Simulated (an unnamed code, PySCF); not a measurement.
Species: C₇H₁₄ (charge 0, singlet). 
Geometry from a B3LYP-D3(BJ)/def2-TZVP (unnamed code) optimisation:
```
C
H 1 1.0922
H 1 1.0972 2 107.40
C 1 1.5311 2 113.12 3 121.08
H 4 1.0961 1 107.48 2 48.74
C 4 1.5216 5 108.44 1 124.82
H 6 1.0924 4 111.46 5 -59.34
H 6 1.0925 7 107.72 4 -122.45
H 6 1.0935 7 107.83 8 -115.98
C 1 1.5312 2 113.10 3 -121.10
H 10 1.0961 1 107.47 2 -48.43
C 10 1.5217 11 108.42 1 -124.77
H 12 1.0924 10 111.46 11 59.37
H 12 1.0925 13 107.72 10 122.45
H 12 1.0935 13 107.83 14 115.98
C 4 1.5447 5 108.24 1 -110.92
H 16 1.0909 4 111.60 5 -34.09
H 16 1.0929 17 106.63 4 119.42
C 10 1.5454 11 108.23 1 111.00
H 19 1.0909 10 111.53 11 33.20
H 19 1.0928 20 106.61 10 -119.47
```

PBE beside other levels, property by property. Correlated levels leave the core frozen unless marked. Open shells are spin-unrestricted. Spin-orbit coupling is left out. Non-relativistic. CBS marks a two-point X^-3 extrapolation of the correlation energy; Hartree-Fock from the larger set. [CCSD(T)-MP2]/basis is that difference in the basis named. Rows marked 298 K are enthalpies with B3LYP-D3(BJ) harmonic zero-point and thermal terms. Enthalpies of formation rest on the atoms' values in the G2/97 table (older ones for B and Si), with no core term in the frozen-core levels. Frequencies are from the unnamed code or PySCF. The coupled-cluster column (unnamed code) is a level with limits of its own: (a) RI-MP2/CBS(aug-cc-pVTZ,aug-cc-pVQZ)+[CCSD(T)-MP2]/aug-cc-pVTZ; (b) RI-MP2/CBS(cc-pVTZ,cc-pVQZ)+[CCSD(T)-MP2]/cc-pVTZ.

```tsv
property	PBE/def2-TZVPD (unnamed code)	HSE06/def2-TZVPD (unnamed code)	wB97X-V/def2-TZVPD (unnamed code)	B2PLYP-D3(BJ)/def2-TZVPD (unnamed code + dftd3)	coupled cluster	measured
C-H bond dissociation enthalpy, 298 K, to C[C@@H]1C[CH][C@H](C)C1 + H atom (kcal/mol)	90.7	91.2	95.1	93.6	97.1 (b)	-
C-H bond dissociation enthalpy, 298 K, to [CH2][C@@H]1CC[C@H](C)C1 + H atom (kcal/mol)	96.9	97.2	100.8	98.9	102.0 (b)	-
C-H bond dissociation enthalpy, 298 K, to C[C]1CC[C@@H](C)C1 + H atom (kcal/mol)	87.2	88.0	92.5	91.1	95.3 (b)	-
enthalpy of formation at 298 K by atomisation (kcal/mol)	-55.8	-39.7	-31.8	-10.5	-29.4 (a)	-32.5
C-H bond dissociation enthalpy, 298 K, to C[C@H]1C[CH][C@@H](C)C1 + H atom (kcal/mol)	90.7	91.2	95.1	93.6	97.1 (b)	-
C-H bond dissociation enthalpy, 298 K, to C[C@@H]1[CH][C@H](C)CC1 + H atom (kcal/mol)	91.9	92.5	96.2	94.6	98.0 (b)	-
C-H bond dissociation enthalpy, 298 K, to C[C]1CC[C@H](C)C1 + H atom (kcal/mol)	87.2	88.0	92.5	91.1	95.3 (b)	-
C-C bond dissociation enthalpy, 298 K, to [CH3] (CH3) + C[C@@H]1C[CH]CC1 (kcal/mol)	81.2	80.8	86.1	82.6	86.6 (b)	-
```

Measured values: CRC Handbook, as tabulated in the package chemicals; they hold spin-orbit effects, and any other conformers, which all levels lack, and core correlation, which the frozen-core levels lack. This is an older compilation, not checked against later work.

As the rows show:
- C-H bond dissociation enthalpy, 298 K, to C[C@@H]1C[CH][C@H](C)C1 + H atom: PBE lies 6.4 kcal/mol below coupled cluster.
- C-H bond dissociation enthalpy, 298 K, to [CH2][C@@H]1CC[C@H](C)C1 + H atom: PBE lies 5.1 kcal/mol below coupled cluster.
- C-H bond dissociation enthalpy, 298 K, to C[C]1CC[C@@H](C)C1 + H atom: PBE lies 8.1 kcal/mol below coupled cluster.
- enthalpy of formation at 298 K by atomisation: PBE lies 23.3 kcal/mol below the measured value.
- C-H bond dissociation enthalpy, 298 K, to C[C@H]1C[CH][C@@H](C)C1 + H atom: PBE lies 6.4 kcal/mol below coupled cluster.
- C-H bond dissociation enthalpy, 298 K, to C[C@@H]1[CH][C@H](C)CC1 + H atom: PBE lies 6.1 kcal/mol below coupled cluster.
- C-H bond dissociation enthalpy, 298 K, to C[C]1CC[C@H](C)C1 + H atom: PBE lies 8.1 kcal/mol below coupled cluster.
- C-C bond dissociation enthalpy, 298 K, to [CH3] (CH3) + C[C@@H]1C[CH]CC1: PBE lies 5.4 kcal/mol below coupled cluster.
